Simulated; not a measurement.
N2, closed-shell singlet (the spin of the measured ground state), most abundant isotopes (14.0031 and 14.0031 u). Constants from fifth-degree fits in 1/R to seven points on the lowest solution found; no spin–orbit coupling, no relativity up to Kr; ω_e x_e and α_e move by some per cent with the fit.

Frozen-core correlation.

Programs: an electronic-structure code (Gaussian orbitals).

Total energies (hartree; each atom in its lowest state at that level) and vibrational constants (cm⁻¹):

```tsv
level	E(N2) at r_e	E(N)	ω_e	ω_e x_e
PBE/def2-TZVPP	-109.451996	-54.532142	2354	13
B3LYP/def2-TZVPP	-109.573258	-54.603975	2453	13
wB97M-V/def2-TZVPP	-109.551958	-54.592608	2491	12
CCSD(T)/def2-QZVPP	-109.404662	-54.525016	2357	14
```

Question: Work out D_e and D₀ in eV.

Answer: 
D_e = E(N) + E(N) − E(molecule), times 27.2114 eV; D₀ = D_e − (ω_e/2 − ω_e x_e/4)/8065.54.
- PBE/def2-TZVPP: D_e = 10.550, zero point 0.145, D₀ = 10.405 eV, 0.65 eV from the measured value
- B3LYP/def2-TZVPP: D_e = 9.941, zero point 0.152, D₀ = 9.789 eV, 0.03 eV from the measured value
- wB97M-V/def2-TZVPP: D_e = 9.980, zero point 0.154, D₀ = 9.826 eV, 0.07 eV from the measured value
- CCSD(T)/def2-QZVPP: D_e = 9.650, zero point 0.146, D₀ = 9.504 eV, -0.25 eV from the measured value
Measured D₀ = 9.759 eV [from 0 K enthalpies of formation in NIST CCCBDB]; it holds the spin–orbit terms that these runs lack.

The program is a quantum-chemistry and plane-wave code.
